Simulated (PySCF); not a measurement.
All of these have the formula C4H8S. Method used: TDDFT CAM-B3LYP/def2-SVPD, vertical, gas phase, core orbitals frozen in the response (PySCF). Geometries: PBE0-D3(BJ)/def2-SVP; one conformer of each isolated species. Triplets are in the Tamm–Dancoff approximation.

**Question.** Rank by computed lowest singlet excitation energy, lowest first.
A. `CSC1CC1`
B. `CC1(C)CS1`
C. `C/C=C/SC`
D. `CCC(C)=S`

**Answer.** D (2.55 eV), B (4.78 eV), C (5.12 eV), A (5.53 eV).

```
   SMILES  S1 (eV)  T1 (eV)  LUMO (eV)  first f ≥ 0.01 (nm)  α (au)  S1 mainly
 CCC(C)=S     2.55     2.09      -0.84                  215    72.1  H→L (99%)
CC1(C)CS1     4.78     4.38       0.98                  201    68.3  H→L (83%)
 C/C=C/SC     5.12     3.65       1.26                  224    75.3  H→L (63%)
  CSC1CC1     5.53     5.11       1.27                  197    68.3  H→L (62%)
```

H and L stand for HOMO and LUMO.

Mean S1 by what the SMILES shows (count): single bonds only 5.16 eV (2); a double or triple bond but no aromatic ring 3.83 eV (2).

- `CCC(C)=S`: S1 has the pattern of n→π* at C=S.
- `CC1(C)CS1`: Löwdin shares by element: HOMO sulfur 75%, carbon 15% or more; LUMO sulfur 50%, carbon 25% or more, hydrogen 5% or more (atoms not listed hold the other 20%).
- `C/C=C/SC`: Löwdin shares by element: HOMO sulfur 46%, carbon 42% or more; LUMO sulfur 52%, hydrogen 16% or more, carbon 15% or more (atoms not listed hold the other 17%).
- `CSC1CC1`: Löwdin shares by element: HOMO sulfur 66%, carbon 24% or more; LUMO sulfur 46%, hydrogen 14% or more, carbon 13% or more (atoms not listed hold the other 27%).

Cost: 4 timed runs behind this (TDDFT CAM-B3LYP/def2-SVPD; inputs of 13 atoms) took 34 to 61 s of wall time each, on one thread of Arm Neoverse V1 (where recorded). Some hosts were shared, so the times are rough.
